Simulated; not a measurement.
The cluster C₄⁻, relaxed as a doublet with UKS PBE-D4/def2-TZVPD, starting from the GFN2-xTB geometry. Force threshold 0.02 eV/Å.

The structure comes from a short search, and lower isomers may exist.

Start:

```xyz
4

C    -0.334    0.376   -0.470
C     1.043   -0.735    1.418
C    -1.043    0.735   -1.419
C     0.334   -0.376    0.470
```

| step | energy (eV) | largest force component (eV/Å) | SCF passes |
| --- | --- | --- | --- |
| 1 | -4138.3255 | 4.107 | 25 |
| 2 | -4138.4913 | 1.496 | 29 |
| 3 | -4138.5770 | 0.063 | 36 |
| 4 (rejected) | -4138.5770 | 0.045 | 27 |
| 5 | -4138.5770 | 0.008 | 27 |

Force components are those of the run's own axes.

End:

```xyz
4

C    -0.362    0.270   -0.494
C     1.057   -0.788    1.442
C    -1.057    0.788   -1.442
C     0.362   -0.270    0.494
```

By distances, no bond broke or formed. The bond that changes most is C1–C3, from 1.24 to 1.28 Å (atoms count from 1).

No frequencies were taken in this run, so the end may be a saddle point.

Hardware: 4 threads of Arm Neoverse V1 on a shared host. Wall time 4.4 s.
